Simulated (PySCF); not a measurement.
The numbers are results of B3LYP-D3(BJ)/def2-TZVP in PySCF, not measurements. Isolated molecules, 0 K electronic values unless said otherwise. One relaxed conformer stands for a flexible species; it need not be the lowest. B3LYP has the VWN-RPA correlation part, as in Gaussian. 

Reference species (SMILES): `[C](C)(O)C` (C–C–O–H torsion 175°) (neutral, multiplicity 2).

- highest occupied spin orbital: -4.38 eV

Changed species: `[SiH3]` (radical fragment; the reference has radical fragment).

Q: Predict the effect on the highest occupied spin orbital.

A: the highest occupied spin orbital falls by 1.73 eV, to -6.11 eV.
